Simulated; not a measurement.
A rate constant, worked out

An elementary step of C3H7NO, closed shell (C₃H₇NO (COC(C)=N) → C₃H₇NO (C=C(N)OC); H–C broken or loosened, H–N formed or tightened). The start structure is the reactant molecule, and the electronic barrier above it is 3.007 eV by CCSD(T) at an estimated basis limit (MP2 extrapolated from triple and quadruple zeta, plus CCSD(T) − MP2 in triple zeta). Basis: def2-TZVPP and def2-QZVPP; cores frozen in the correlated methods. Extrapolation: Hartree–Fock as exp(−7.88 √X), correlation as X^−2.97. Harmonic wavenumbers at PBE0-D4/def2-TZVP, in cm⁻¹:

Start: 129, 158, 225, 310, 429, 566, 612, 856, 867, 996, 1071, 1090, 1150, 1173, 1220, 1338, 1409, 1464, 1470, 1471, 1488, 1501, 1754, 3028, 3068, 3094, 3132, 3162, 3189, 3526.

Saddle: 1913i, 159, 185, 296, 471, 502, 589, 689, 740, 835, 948, 1060, 1090, 1112, 1173, 1210, 1266, 1409, 1451, 1483, 1501, 1519, 1577, 1998, 3045, 3120, 3120, 3166, 3196, 3443.

Task: Work out the transition-state-theory rate constant at 400 K from these numbers alone (harmonic vibrations; rotation, path degeneracy and anharmonicity left out), and the Wigner tunnelling factor. Use 1 cm⁻¹ = 1.2398 × 10⁻⁴ eV and k_B = 8.617 × 10⁻⁵ eV/K.

Result: Zero-point energies, half the sums: start 44946/2 cm⁻¹ = 2.7863 eV; saddle, real modes only, 42353/2 cm⁻¹ = 2.6256 eV.
Barrier with zero-point energy: 3.007 + 2.6256 − 2.7863 = 2.8463 eV.
k_BT = 0.03447 eV, so the barrier is 82.57 k_BT.
Vibrational partition functions from the zero-point level, ln q = −Σ ln(1 − exp(−hν/k_BT)): start 3.557, saddle 2.860.
k = (k_BT/h) exp(ln q‡ − ln q) exp(−E0/k_BT), with log₁₀(k_BT/h in s⁻¹) = 12.92: log₁₀ k = 12.92 + (-0.697 − 82.57)/2.3026 = -23.24, so k ≈ 6 × 10^(-24) s⁻¹.
Wigner factor: 1 + (hν‡/k_BT)²/24 = 1 + (6.88)²/24 = 2.97, too large for this simple formula to be trusted. A change of 1 kcal/mol (0.043 eV) in the barrier would change k by a factor of 3.5 at this temperature.

No T1 diagnostic of these runs exceeds 0.015.

For scale, one of the runs: CCSD(T)/def2-TZVPP, 253 basis functions (an equivalent command: `dft run in.yaml --threads 4`). The run took 2.2 min on 4 CPU threads (shared host), with 6 GiB of host memory at its peak.
